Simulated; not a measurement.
Reaction (substitution at a C–C bond): `SCCCS` + NH₃ → `NCCS` + CH₃SH

Program: an electronic-structure code. Geometries: PBE0-D4/def2-TZVP. ΔE: electronic, gas phase. CCSD(T)/CBS adds triple-zeta CCSD(T) − MP2 to the extrapolated MP2 energy (def2 sets, frozen cores). This one scheme is used for every species. Each species was taken in one conformer, which may not be the lowest.

`SCCCS`:

Z-matrix (Å, degrees):
```
C
C 1 1.520
S 1 1.815 2 115.0
H 1 1.091 2 110.8 3 -123.9
H 1 1.094 2 110.6 3 117.8
C 2 1.516 1 113.3 3 -64.2
H 2 1.095 1 108.8 3 174.2
H 2 1.095 1 109.4 3 58.4
H 3 1.343 1 96.6 2 -66.1
S 6 1.810 2 113.9 1 -179.0
H 6 1.094 2 110.3 1 -61.9
H 6 1.091 2 111.0 1 56.6
H 10 1.343 6 96.8 2 -67.7
```

NH₃:

Cartesian coordinates in Å:
```
N -0.279 -0.010 -0.040
H 0.225 0.029 -0.917
H -0.005 0.804 0.497
H 0.060 -0.823 0.461
```

`NCCS`:

Z-matrix (Å, degrees):
```
C
C 1 1.515
N 1 1.448 2 110.5
H 1 1.103 2 108.6 3 126.1
H 1 1.096 2 107.9 3 -118.5
S 2 1.815 1 113.8 3 -62.6
H 2 1.091 1 111.2 3 173.6
H 2 1.092 1 109.7 3 54.0
H 3 1.014 1 109.4 2 59.6
H 3 1.011 1 111.0 2 178.2
H 6 1.343 2 96.7 1 -67.2
```

CH₃SH:

```xyz
6

C    -0.246   -0.067    0.420
S     0.363    0.884   -0.990
H    -0.891   -0.885    0.101
H    -0.836    0.626    1.021
H     0.572   -0.446    1.030
H     1.038   -0.112   -1.582
```

```json
{"species": "`SCCCS`", "CCSD/def2-TZVPP energy (Eh)": "-914.33750"}
{"species": "NH₃", "CCSD/def2-TZVPP energy (Eh)": "-56.46834"}
{"species": "`NCCS`", "CCSD/def2-TZVPP energy (Eh)": "-532.64347"}
{"species": "CH₃SH", "CCSD/def2-TZVPP energy (Eh)": "-438.14958"}
```

Task: Work out ΔE.

Result: ΔE = (-532.64347) + (-438.14958) − (-914.33750) − (-56.46834) = 0.01279 Eh = +8.0 kcal/mol. CCSD(T)/CBS gives +8.9 kcal/mol.

Largest T1 diagnostic among the species: 0.010.

At CCSD(T), def2-SVP lies −1.4 kcal/mol from the extrapolated value and def2-TZVPP −0.4 kcal/mol. The D4 term adds +1.3 kcal/mol with B3LYP and +0.8 kcal/mol with PBE0; it sums over pairs of atoms, weighted by their polarisabilities, and B3LYP, whose exchange is more repulsive, gets the larger term.

B3LYP here is the variant with VWN-RPA as its local correlation; programs differ in this.

Wall-clock times of runs on species here (4 to 13 atoms): PBE0-D4/def2-TZVPP single point (4 runs), 0.35 to 3.3 s each; CCSD(T)/def2-SVP single point (4 runs), 0.2 to 4.2 s each; PBE0-D4/def2-TZVP relaxation (4 runs), 2.4 to 25 s each; CCSD(T)/def2-TZVPP single point (4 runs), 1.4 s to 4.6 min each; PBE0-D4/def2-TZVP vibrational analysis (4 runs), 7.5 s to 2.5 min each. They ran on 2 to 4 threads of various AMD EPYC and Intel Xeon processors. The hosts were shared with other jobs. The program was a development build.
